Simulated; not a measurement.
Input file for the program: U-CCSD(T)/def2-TZVPP on B2, 2S+1 = 5, a spin state set in the input, which need not be the lowest, a point of a bond scan (R = 1.524 Å).

Input:
```yaml
crystal:
  periodic: [false, false, false]
  atoms:
    - {symbol: B, position_ang: [0.00000000, 0.00000000, 0.00000000]}
    - {symbol: B, position_ang: [0.00000000, 0.00000000, 1.52426600]}
basis:
  gaussian:
    orbitals: def2-TZVPP
    pivot_positions_ang: [[0.00000000, 0.00000000, 0.00000000], [0.00000000, 0.00000000, 1.52426600]]
magnetization: {spin_polarized: true, initial_magnetization: 4}
correlation: {method: ccsd_t, electrons: valence}
output: {orbitals: {seedname: ./end}}
```

Output:

```
Functional definition: HF
[...]
integrals: 0.04 GiB planned
431 factors; integrals over basis functions are off by at most 3.2e-4 eV
mean field: 0.09 GiB planned
mean field evaluation 1: about -1337.2146 eV, gradient 8.9e0 eV
mean field evaluation 2: about -1337.2170 eV, gradient 8.9e0 eV
mean field evaluation 4: about -1338.0488 eV, gradient 9.8e-1 eV
mean field evaluation 8: about -1338.0716 eV, gradient 8.1e-5 eV
mean field evaluation 16: about -1338.0691 eV, gradient 7.2e-2 eV
mean field -1338.07155745 eV, -49.1732227586 hartree, gradient 2.4e-6 eV, S^2 6.000978; 0 other end points of the search recorded, 0 dependent functions left out
2 core orbitals not correlated
reference -1338.07155745 eV, -49.1732227586 hartree; 5, 1 occupied and 55, 59 virtual orbitals, 431 factors
second order -2.53925199 eV of doubles, -0.00000000 eV of singles
coupled cluster: 0.14 GiB planned
cycle   1  -2.89435848 eV  change   -3.6e-1 eV  update   5.2e-2
cycle   2  -3.03962016 eV  change   -1.5e-1 eV  update   2.3e-2
cycle   3  -3.05486865 eV  change   -1.5e-2 eV  update   8.6e-3
cycle   4  -3.05600219 eV  change   -1.1e-3 eV  update   2.5e-3
cycle   5  -3.05634891 eV  change   -3.5e-4 eV  update   8.5e-4
cycle   6  -3.05645968 eV  change   -1.1e-4 eV  update   1.9e-4
cycle   7  -3.05651646 eV  change   -5.7e-5 eV  update   4.6e-5
cycle   8  -3.05650490 eV  change    1.2e-5 eV  update   1.1e-5
cycle   9  -3.05650288 eV  change    2.0e-6 eV  update   2.7e-6
perturbative correction -0.14603700 eV, -0.0053667608 hartree
Total energy: -1341.27409732 eV, -49.2909139284 hartree
```

Self-consistency was reached.

Cost: roughly 1.9 core-seconds.
